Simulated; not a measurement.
The first iterations of a band of C$_{3}$H$_{4}$O$_{2}$ (9 atoms, charge 0, multiplicity 1).

All numbers below come from an electronic-structure code, RKS PBE-D4/def2-SVP.

```yaml
movable_images: 5
climbing_image: yes
spring: 5.0 eV/Å²
optimiser: quadratic models (default)
start_path: through a guess of the saddle point
force_threshold: 0.5 eV/Å
iteration_limit: 60
end_points: relaxed
```

Image 0:

```xyz
9
Properties=species:S:1:pos:R:3
O 0.612 -0.321 1.896
C 1.041 -0.142 0.774
C 0.179 -0.273 -0.470
C -1.163 0.443 -0.326
O -1.709 1.039 -1.227
H 2.118 0.153 0.593
H -0.069 -1.356 -0.568
H 0.688 0.047 -1.399
H -1.608 0.363 0.710
```

Image 6:

```xyz
9
Properties=species:S:1:pos:R:3
O 0.919 0.504 1.724
C 0.987 -0.287 0.805
C 0.246 -0.093 -0.507
C -1.213 0.312 -0.298
O -2.125 -0.071 -0.996
H 1.603 -1.234 0.883
H 0.311 -0.964 -1.188
H 0.726 0.777 -1.014
H -1.365 1.012 0.575
```

| iteration | highest image above the first end (eV) | largest band force component (eV/Å) |
| --- | --- | --- |
| 1 | 0.550 | 6.611 |
| 2 | 0.228 | 2.198 |

**Question.** Does the band converge within its limit, and where does its top end?

**Answer.** The forces met the threshold. It ended after 5 iterations with the highest image 0.037 eV above the first end. The threshold of 0.5 eV/Å is loose, so the images may lie well off the minimum-energy path. The order of the stationary point at the top wasn't checked.

The run took 62 s on 1 thread of Arm Neoverse V2, on a shared host, peak memory 0.11 GiB.
